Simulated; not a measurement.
Program: an electronic-structure code.

input.yaml

```yaml
crystal:
  periodic: [false, false, false]
  atoms:
    - { symbol: Al, position_ang: [-0.252175, 0.02313, -0.17311] }
    - { symbol: O, position_ang: [0.035296, 0.035958, 1.772678] }
    - { symbol: H, position_ang: [0.802821, -0.563001, 2.013431] }
    - { symbol: Cl, position_ang: [1.955333, -0.05073, -0.919775] }
    - { symbol: H, position_ang: [-1.599531, -0.374543, 0.322702] }
basis:
  gaussian: { orbitals: def2-mTZVP }
hamiltonian:
  xc: lda
md:
  timestep: 0.25
  n_steps: 25
  ensemble: nve
  temperature: 500.0
  initial_velocities: maxwell_boltzmann
  seed: 157195
  masses: [{ species: Al, mass: 0.0 }]
```

Run as:

```bash
$ dft run input.yaml --threads 1 --pin off --max-ram 2048MiB --backend cpu --events-out ev --progress --plain --runs-dir out
```

Does this input run?

The program refused the input.

```
Error: invalid value for `md.masses[].mass`: must be finite and > 0; got 0 u
```

The LDA/def2-mTZVP dynamics run behind this (5 atoms in its input) lasted 0.02 s of wall time on one thread of Arm Neoverse V2. The host was shared, so the time is rough. The program was a development build.
